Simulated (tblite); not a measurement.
# CH5ClSi ((chlorosilyl)methane) at IPEA1-xTB

Aim: the energy change on altering one bond length of CH5ClSi ((chlorosilyl)methane) at IPEA1-xTB, from 2 runs. 

The results are computed with tblite 0.8.0.

26 further runs of the same task are left out: 26 set aside as unsound or not needed.

### 1 The structure to begin with

CH5ClSi: 8 atoms, total charge 0, spin state singlet. SMILES: `C[SiH2]Cl`. The shape is that of a PBE0-D4/def2-TZVP optimisation.

Bond lengths: C1–Si2 1.857 Å, Si2–Cl3 2.062 Å, C1–H4 1.094 Å, C1–H5 1.092 Å, C1–H6 1.092 Å, Si2–H7 1.483 Å, Si2–H8 1.483 Å. Some angles: C1–Si2–Cl3 109.6°, C1–Si2–H7 111.5°, C1–Si2–H8 111.6°, Cl3–Si2–H7 107.2°, Cl3–Si2–H8 107.2°, Si2–C1–H4 110.0°, Si2–C1–H5 110.8°, Si2–C1–H6 110.8°, H7–Si2–H8 109.5°, H4–C1–H5 108.4°.

### 2 Energy and forces at IPEA1-xTB

script.py reads:

```python
import json
import numpy as np
from tblite.interface import Calculator
from tblite.interface import symbols_to_numbers

geometry = """
C     -0.612000     0.785400    -0.173000
Si     0.439700    -0.728800     0.049300
Cl     1.888000    -0.363900     1.471100
H     -1.381300     0.598900    -0.927600
H     -0.006500     1.632700    -0.500600
H     -1.105800     1.054800     0.762800
H      1.139100    -1.095500    -1.206300
H     -0.361200    -1.883600     0.524300
"""
lines = [l.split() for l in geometry.strip().splitlines()]
symbols = [l[0] for l in lines]
numbers = np.array(symbols_to_numbers(symbols))
positions = np.array([l[1:4] for l in lines], float) / 0.5291772

calculator = Calculator("IPEA1-xTB", numbers, positions, charge=0, uhf=0)
calculator.set("verbosity", 0)
calculator.set("accuracy", 0.1)
calculator.add("spin-polarization", 1.0)
wfn = calculator.singlepoint()

print(f"E(total): {wfn.get('energy'):.8f} Eh")
eps = np.atleast_2d(wfn.get("orbital-energies")) * 27.211386
occ = np.atleast_2d(wfn.get("orbital-occupations"))
filled = occ.sum(axis=0) if eps.shape[0] == 1 else occ[0]
homo = np.nonzero(filled > 0.5)[0].max()
print(f"HOMO {eps[0, homo]:.4f} eV")
if homo + 1 < eps.shape[1]:
    print(f"LUMO {eps[0, homo + 1]:.4f} eV, gap {eps[0, homo + 1] - eps[0, homo]:.4f} eV")
mu = wfn.get("dipole") * 2.541746
print(f"dipole: {np.linalg.norm(mu):.4f} D, components " + " ".join(f"{c:.4f}" for c in mu))
q = wfn.get("charges")
g = wfn.get("gradient")
print("atom     charge      dE/dx        dE/dy        dE/dz   (Eh/bohr)")
for i, s in enumerate(symbols):
    print(f"{s:<2}{i + 1:<3} {q[i]:9.4f} {g[i, 0]:12.7f} {g[i, 1]:12.7f} {g[i, 2]:12.7f}")
print(f"gradient norm {np.linalg.norm(g):.6f} Eh/bohr")
out = {k: np.asarray(wfn.get(k)).tolist() for k in ("energy", "gradient", "charges", "dipole", "orbital-energies", "orbital-occupations")}
out.update(symbols=symbols, positions=(positions * 0.529177210903).tolist())
json.dump(out, open("results.json", "w"))
```

Launch:

```
$ python script.py
```

Log:

```text
E(total): -11.58698782 Eh
HOMO -12.2102 eV
LUMO -5.6398 eV, gap 6.5704 eV
dipole: 2.8083 D, components -2.2042 0.7403 -1.5747
atom     charge      dE/dx        dE/dy        dE/dz   (Eh/bohr)
C 1     -0.1128   -0.0015783    0.0080100    0.0021770
Si2      0.2010   -0.0340178    0.0315418   -0.0151958
Cl3     -0.1236    0.0245724    0.0071715    0.0245671
H 4      0.0428    0.0054577   -0.0079009    0.0011337
H 5      0.0480    0.0028923   -0.0087515    0.0015688
H 6      0.0480    0.0055433   -0.0073071   -0.0014622
H 7     -0.0517    0.0100977   -0.0053106   -0.0196934
H 8     -0.0518   -0.0129674   -0.0174532    0.0069048
gradient norm 0.070843 Eh/bohr
```

Wall time 0.24 s (1 thread of Intel Xeon at 2.70GHz, shared host).

### 3 The distorted shape at the same level

script.py reads:

```python
import json
import numpy as np
from tblite.interface import Calculator

symbols = ["C", "Si", "Cl", "H", "H", "H", "H", "H"]
numbers = np.array([6, 14, 17, 1, 1, 1, 1, 1])
positions = np.array([
    [-0.537942, 0.744997, -0.313346],
    [0.513758, -0.769203, -0.091046],
    [1.962058, -0.404303, 1.330754],
    [-1.307242, 0.558497, -1.067946],
    [0.067558, 1.592297, -0.640946],
    [-1.105800, 1.054800, 0.762800],
    [1.213158, -1.135903, -1.346646],
    [-0.287142, -1.924003, 0.383954],
]) / 0.52917721

calc = Calculator("IPEA1-xTB", numbers, positions, charge=0, uhf=0)
calc.set("verbosity", 0)
calc.set("accuracy", 0.1)
calc.add("spin-polarization", 1.0)
res = calc.singlepoint()

print(f"total energy: {res.get('energy') * 627.5095:.8f} kcal/mol")
eps = np.atleast_2d(res.get("orbital-energies")) * 27.211386
occ = np.atleast_2d(res.get("orbital-occupations"))
filled = occ.sum(axis=0) if eps.shape[0] == 1 else occ[0]
homo = np.nonzero(filled > 0.5)[0].max()
print("  MO   occupation   energy/eV")
for i in range(max(0, homo - 4), min(eps.shape[1], homo + 5)):
    print(f"{i + 1:4d} {filled[i]:10.4f} {eps[0, i]:12.4f}")
mu = res.get("dipole") * 2.541746
print(f"Dipole moment: {np.linalg.norm(mu):.4f} D, components " + " ".join(f"{c:.4f}" for c in mu))
q = res.get("charges")
g = res.get("gradient")
print("atom     charge      dE/dx        dE/dy        dE/dz   (Eh/bohr)")
for i, s in enumerate(symbols):
    print(f"{s:<2}{i + 1:<3} {q[i]:9.4f} {g[i, 0]:12.7f} {g[i, 1]:12.7f} {g[i, 2]:12.7f}")
print(f"gradient norm {np.linalg.norm(g):.6f} Eh/bohr")
out = {k: np.asarray(res.get(k)).tolist() for k in ("energy", "gradient", "charges", "dipole", "orbital-energies", "orbital-occupations")}
out.update(symbols=symbols, positions=(positions * 0.529177210903).tolist())
json.dump(out, open("results.json", "w"))
```

Launch:

```
$ python script.py
```

Log:

```text
total energy: -7262.19723402 kcal/mol
  MO   occupation   energy/eV
   6     1.0000     -13.6566
   7     1.0000     -13.5681
   8     1.0000     -13.5038
   9     1.0000     -12.7303
  10     1.0000     -12.2488
  11     0.0000      -5.6345
  12     0.0000      -5.1566
  13     0.0000      -4.2185
  14     0.0000      -3.8773
Dipole moment: 2.8338 D, components -2.1226 0.6927 -1.7450
atom     charge      dE/dx        dE/dy        dE/dz   (Eh/bohr)
C 1     -0.1024    0.0322567   -0.0101191   -0.0628765
Si2      0.2002   -0.0315461    0.0294958   -0.0178484
Cl3     -0.1247    0.0245069    0.0071510    0.0246044
H 4      0.0427    0.0067006   -0.0093051   -0.0031163
H 5      0.0475    0.0055652   -0.0091345   -0.0023505
H 6      0.0399   -0.0349629    0.0153251    0.0742264
H 7     -0.0503    0.0103853   -0.0058684   -0.0195626
H 8     -0.0529   -0.0129057   -0.0175447    0.0069235
gradient norm 0.129663 Eh/bohr
```

It took 0.28 s on 1 thread of Intel Xeon at 2.70GHz, shared host.

### 4 What came out

At IPEA1-xTB:

```
                                                         quantity         value
                                        first shape: total energy  -11.58699 Eh
                                       first shape: dipole moment        2.81 D
                                         first shape: HOMO energy     -12.21 eV
                                         first shape: LUMO energy      -5.64 eV
                                       first shape: HOMO–LUMO gap       6.57 eV
                            first shape: largest force on an atom    2.510 eV/Å
                                    distorted shape: total energy  -11.57305 Eh
                                   distorted shape: dipole moment        2.83 D
                                     distorted shape: HOMO energy     -12.25 eV
                                     distorted shape: LUMO energy      -5.63 eV
                                   distorted shape: HOMO–LUMO gap       6.61 eV
                        distorted shape: largest force on an atom    4.292 eV/Å
energy change with the C1–H6 bond stretched from 1.092 to 1.256 Å      0.379 eV
```

What this shows: With the C1–H6 bond stretched from 1.092 to 1.256 Å the energy rises by 0.38 eV (36.6 kJ/mol). The first shape isn't relaxed at this level, so the change isn't measured from a minimum. The largest force (first shape) is 2.51 eV/Å: the shape isn't a stationary point for this species at this level.
